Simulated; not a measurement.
Start from `C#CCNC#C` and change one atom or group to get `C#CNCN`.

PBE0-D4/def2-TZVP geometries, multiplicity 1. Each molecule was computed in one conformer, which needn't be the lowest.

```
                             property  `C#CCNC#C`
  LUMO energy (B3LYP/def2-TZVPP) / eV        0.15
LUMO energy (ωB97M-V/def2-TZVPP) / eV        2.16
HOMO–LUMO gap (B3LYP/def2-TZVPP) / eV        6.41
  HOMO energy (B3LYP/def2-TZVPP) / eV       -6.26
HOMO energy (ωB97M-V/def2-TZVPP) / eV       -8.70
   HOMO energy (PBE0/def2-TZVPP) / eV       -6.48
```

What does the change do to each property? (An estimate is asked.)

The calculation gave: 
```tsv
property	`C#CNCN`	shift
LUMO energy (B3LYP/def2-TZVPP) / eV	0.33	0.18
LUMO energy (ωB97M-V/def2-TZVPP) / eV	2.11	-0.05
HOMO–LUMO gap (B3LYP/def2-TZVPP) / eV	6.42	0.01
HOMO energy (B3LYP/def2-TZVPP) / eV	-6.09	0.17
HOMO energy (ωB97M-V/def2-TZVPP) / eV	-8.53	0.17
HOMO energy (PBE0/def2-TZVPP) / eV	-6.30	0.18
```

With PBE0 the HOMO rises by 0.18 eV and the LUMO rises by 0.26 eV, so the gap widens by about 0.08 eV. PBE moves the HOMO by 0.19 eV and ωB97M-V by 0.17 eV.

B3LYP here is the variant with VWN-RPA as its local correlation; programs differ in this.

Positive LUMOs are unbound, so they and the gaps depend on the basis.

Wall-clock times of runs on species here (11 atoms): PBE0-D4/def2-TZVPP single point (2 runs), 2 to 2.7 s each; wB97M-V/def2-TZVPP single point (2 runs), 8.5 to 11 s each; PBE0-D4/def2-TZVP relaxation (2 runs), 25 to 27 s each. They ran on 4 threads of Arm Neoverse V1 or Arm Neoverse V2. The hosts were shared, so the times are rough. The program was a development build.
